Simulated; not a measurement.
Nudged elastic band run: H4OSi

The input (input.yaml):

```yaml
crystal:
  periodic: [false, false, false]
  atoms:
    - { symbol: Si, position_ang: [0.300903, -0.020677, 0.079456] }
    - { symbol: O, position_ang: [0.594017, -0.114317, 1.719934] }
    - { symbol: H, position_ang: [-0.169664, -0.173032, 2.305278] }
    - { symbol: H, position_ang: [1.63123, 0.055108, -0.57542] }
    - { symbol: H, position_ang: [-0.499877, 1.189413, -0.281092] }
    - { symbol: H, position_ang: [-0.436108, -1.217894, -0.429556] }
basis:
  gaussian: { orbitals: def2-SVP }
hamiltonian:
  xc: b3lyp
  dispersion: d4
neb:
  order_check: false
  images: 5
  f_tol: 0.03
  max_iterations: 60
  final_atoms:
    - { symbol: Si, position_ang: [0.02815349, 0.19277653, -0.75040543] }
    - { symbol: O, position_ang: [0.95009301, 0.14133969, 1.13704675] }
    - { symbol: H, position_ang: [0.40966176, -0.30435751, 1.80747293] }
    - { symbol: H, position_ang: [1.79689855, -0.32855873, 1.09917347] }
    - { symbol: H, position_ang: [-1.03353223, 1.10409544, -0.1284372] }
    - { symbol: H, position_ang: [-0.73077359, -1.08669443, -0.34625052] }
  initial_path:
    images:
      - { positions_ang: [[0.300903, -0.020677, 0.079456], [0.594017, -0.114317, 1.719934], [-0.169664, -0.173032, 2.305278], [1.63123, 0.055108, -0.57542], [-0.499877, 1.189413, -0.281092], [-0.436108, -1.217894, -0.429556]] }
      - { positions_ang: [[0.2014276, -0.0136819, 0.05256759], [0.74015636, -0.07646452, 1.67046226], [-0.07273141, -0.20942388, 2.17141124], [1.63074607, 0.03669318, -0.27473417], [-0.56074269, 1.19030799, -0.35083672], [-0.51835493, -1.20882987, -0.45027022]] }
      - { positions_ang: [[0.10195221, -0.0066868, 0.02567919], [0.88629571, -0.03861204, 1.62099053], [0.02420118, -0.24581575, 2.03754449], [1.63026214, 0.01827837, 0.02595167], [-0.62160838, 1.19120297, -0.42058144], [-0.60060186, -1.19976574, -0.47098444]] }
      - { positions_ang: [[0.00247681, 0.0003083, -0.00120922], [1.03243507, -0.00075957, 1.57151879], [0.12113377, -0.28220763, 1.90367773], [1.62977821, -0.00013645, 0.3266375], [-0.68247407, 1.19209796, -0.49032616], [-0.68284879, -1.19070162, -0.49169865]] }
      - { positions_ang: [[0.01103571, 0.06446438, -0.25094129], [1.00498772, 0.04660685, 1.42669478], [0.21730977, -0.28959092, 1.87160946], [1.68548499, -0.10961054, 0.58414949], [-0.79949346, 1.16276379, -0.3696965], [-0.69882372, -1.15603255, -0.44321594]] }
      - { positions_ang: [[0.0195946, 0.12862046, -0.50067336], [0.97754036, 0.09397327, 1.28187077], [0.31348576, -0.29697422, 1.83954119], [1.74119177, -0.21908464, 0.84166148], [-0.91651284, 1.13342961, -0.24906685], [-0.71479866, -1.12136349, -0.39473323]] }
      - { positions_ang: [[0.02815349, 0.19277653, -0.75040543], [0.95009301, 0.14133969, 1.13704675], [0.40966176, -0.30435751, 1.80747293], [1.79689855, -0.32855873, 1.09917347], [-1.03353223, 1.10409544, -0.1284372], [-0.73077359, -1.08669443, -0.34625052]] }
```

Run as:

```bash
$ dft run input.yaml --threads 1 --pin off --max-ram 2048MiB --backend cpu --events-out ev --progress --plain --runs-dir out
```

Output, in part (warnings, iteration lines, the closing report on the highest movable image, with atoms numbered from 0):

```
NEB end point (image 0): max|allowed force component| = 1.223e-2 eV/Å (the criterion of neb.relax_end_points is 1.000e-2)
NEB end point (image 6): max|allowed force component| = 1.018e-2 eV/Å (the criterion of neb.relax_end_points is 1.000e-2)
NEB iter   1: max|band force component| = 5.461e0 eV/Å  barrier→ = 4.8335 eV  barrier← = 2.5363 eV  Δτ_max = 0.1911 Å  (153 SCF iters)
NEB iter   2: max|band force component| = 2.875e0 eV/Å  barrier→ = 3.7456 eV  barrier← = 1.4485 eV  Δτ_max = 0.1915 Å  (126 SCF iters)
NEB iter   3: max|band force component| = 1.462e0 eV/Å  barrier→ = 3.3169 eV  barrier← = 1.0197 eV  Δτ_max = 0.1933 Å  (126 SCF iters)
NEB iter   4: max|band force component| = 8.716e-1 eV/Å  barrier→ = 3.1888 eV  barrier← = 0.8916 eV  Δτ_max = 0.1900 Å  (128 SCF iters)
NEB iter   5: max|band force component| = 8.853e-1 eV/Å  barrier→ = 3.1140 eV  barrier← = 0.8168 eV  Δτ_max = 0.0994 Å  (122 SCF iters)
NEB iter   6: max|band force component| = 6.147e-1 eV/Å  barrier→ = 2.9726 eV  barrier← = 0.6754 eV  Δτ_max = 0.1000 Å  (122 SCF iters)
NEB iter   7: max|band force component| = 5.270e-1 eV/Å  barrier→ = 2.8534 eV  barrier← = 0.5562 eV  Δτ_max = 0.0992 Å  (126 SCF iters)
NEB iter   8: max|band force component| = 8.658e-1 eV/Å  barrier→ = 2.7566 eV  barrier← = 0.4594 eV  CI = image 4  Δτ_max = 0.0991 Å  (120 SCF iters)
NEB iter   9: max|band force component| = 1.175e0 eV/Å  barrier→ = 2.8574 eV  barrier← = 0.5603 eV  CI = image 4  Δτ_max = 0.1629 Å  (110 SCF iters)
NEB iter  10: max|band force component| = 1.663e0 eV/Å  barrier→ = 3.3827 eV  barrier← = 1.0855 eV  CI = image 4  Δτ_max = 0.0800 Å  (121 SCF iters)
NEB iter  11: max|band force component| = 1.371e0 eV/Å  barrier→ = 3.4158 eV  barrier← = 1.1186 eV  CI = image 4  Δτ_max = 0.1703 Å  (109 SCF iters)
NEB iter  12: max|band force component| = 2.984e0 eV/Å  barrier→ = 3.4718 eV  barrier← = 1.1746 eV  CI = image 4  Δτ_max = 0.0798 Å  (117 SCF iters)
NEB iter  13: max|band force component| = 2.188e0 eV/Å  barrier→ = 3.3918 eV  barrier← = 1.0947 eV  CI = image 4  Δτ_max = 0.1577 Å  (112 SCF iters)
NEB iter  14: max|band force component| = 6.490e-1 eV/Å  barrier→ = 3.3533 eV  barrier← = 1.0561 eV  CI = image 4  Δτ_max = 0.0702 Å  (116 SCF iters)
NEB iter  15: max|band force component| = 1.786e-1 eV/Å  barrier→ = 3.2982 eV  barrier← = 1.0011 eV  CI = image 4  Δτ_max = 0.0658 Å  (107 SCF iters)
NEB iter  16: max|band force component| = 9.005e-2 eV/Å  barrier→ = 3.2832 eV  barrier← = 0.9861 eV  CI = image 4  Δτ_max = 0.0224 Å  (107 SCF iters)
NEB iter  17: max|band force component| = 3.971e-2 eV/Å  barrier→ = 3.2818 eV  barrier← = 0.9847 eV  CI = image 4  Δτ_max = 0.0143 Å  (109 SCF iters)
NEB iter  18: max|band force component| = 3.092e-2 eV/Å  barrier→ = 3.2819 eV  barrier← = 0.9847 eV  CI = image 4  Δτ_max = 0.0052 Å  (105 SCF iters)
NEB iter  19: max|band force component| = 8.419e-3 eV/Å  barrier→ = 3.2817 eV  barrier← = 0.9845 eV  CI = image 4  Δτ_max = 0.0000 Å  (199 SCF iters)
Total energy: -9983.83638870 eV, -366.8992199974 hartree
Atom 0 at     0.159581     0.042773    -0.345262 Å, force     0.008051    -0.002556     0.001425 eV/Å
Atom 1 at     0.677227     0.192040     1.514842 Å, force    -0.008135     0.003143    -0.005085 eV/Å
Atom 2 at     0.594133    -0.661886     1.973741 Å, force     0.005696     0.001106    -0.001140 eV/Å
Atom 3 at     1.515253     0.008969     0.549608 Å, force    -0.001289    -0.004512     0.002119 eV/Å
Atom 4 at    -0.715337     1.246255    -0.542369 Å, force    -0.002874    -0.002430     0.003411 eV/Å
Atom 5 at    -0.810356    -1.109550    -0.331960 Å, force    -0.001449     0.005250    -0.000730 eV/Å
Dipole moment:     0.011258    -0.283739     0.169808 e Å
```

The run converged. Beside the main top the profile has a ripple of under 15 meV (maxima at images 1, 4), which may be a very shallow well or noise. Neighbouring images differ by up to 2.1 eV, so the band resolves the path poorly. A vibrational analysis at the climbing image gives one clearly imaginary mode, 1476i cm⁻¹: a first-order saddle point. The orbitals stay closed-shell, which can raise the energy where a bond breaks towards radicals; this wasn't checked here.

Final band (atoms are numbered from 1 in the order of the input):

| image | path coordinate (Å) | energy (kJ/mol) | Si1–H4 (Å) | O2–H4 (Å) |
| --- | --- | --- | --- | --- |
| 0 | 0.00 | 0.0 | 1.48 | 2.52 |
| 1 | 0.63 | 2.4 | 1.49 | 2.60 |
| 2 | 1.27 | 1.9 | 1.49 | 2.55 |
| 3 | 1.90 | 118.1 | 1.48 | 1.97 |
| 4 | 2.54 | 316.6 | 1.62 | 1.29 |
| 5 | 3.24 | 229.5 | 2.34 | 0.97 |
| 6 | 3.94 | 221.6 | 2.61 | 0.97 |

Run time: 2.1 min on 1 thread of AMD EPYC 7R43 64-Core Processor (Zen 3), with other jobs on the host, peak memory 0.11 GiB.
